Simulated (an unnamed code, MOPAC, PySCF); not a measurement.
Complex: C2H2 (SMILES C#C) (first 4 atoms) with C2H2 (SMILES C#C); geometry from B3LYP-D3(BJ)/def2-TZVP, rigid monomers moved along the line of their centres of mass till C2···H7 is 2.47 Å.
(charge 0, multiplicity 1):
```xyz
8

C      0.7375    -0.1307    -0.6673
C     -0.4347     0.0978    -0.7500
H      1.7786    -0.3337    -0.5954
H     -1.4755     0.3007    -0.8253
C     -0.0903     0.0091     2.7406
C     -0.1753     0.0176     3.9351
H     -0.0149     0.0013     1.6781
H     -0.2506     0.0249     4.9949
```

Monomers are frozen at their geometry in the pair; levels with a basis set take the counterpoise correction. Rows marked so take none.

Cores are frozen in the correlated methods. CBS: X⁻³ extrapolation of the correlation energy, Hartree–Fock from the larger set. Rows in 3-21G, 6-31G* carry no dispersion term and start afresh at each structure (6-31G* with six Cartesian d functions). The state reached by AM1, PM3, PM6 isn't checked.

Run with the unnamed code (Gaussian orbitals); MOPAC for AM1, PM3, PM6 (differences of heats of formation); PySCF for 3-21G rows, 6-31G* rows, the dispersion terms. Each number belongs to the level named beside it.

Other levels give for the interaction energy: PBE/def2-TZVPPD -0.68; B3LYP/def2-TZVPPD 0.02; B3LYP-D3(BJ)/def2-TZVPPD -1.24; wB97M-V/def2-TZVPPD -1.01; MP2/CBS(aug-cc-pVDZ, aug-cc-pVTZ) + ΔCCSD(T)/aug-cc-pVDZ -1.03 kcal/mol.

Question: What do these common cheap choices give for the same quantity: AM1, PM3, PM6, HF/6-31G*, HF/6-31G* (no counterpoise), B3LYP/3-21G (no counterpoise), B3LYP/6-31G* (no counterpoise), M06-2X/6-31G* (no counterpoise)?

Answer: AM1 -0.35; PM3 -1.02; PM6 -0.10; HF/6-31G* 0.59; HF/6-31G* (no counterpoise) 0.02; B3LYP/3-21G (no counterpoise) -1.68; B3LYP/6-31G* (no counterpoise) -1.07; M06-2X/6-31G* (no counterpoise) -1.63 kcal/mol. They span -1.68 to 0.59 kcal/mol.

The unnamed code is an electronic-structure program.
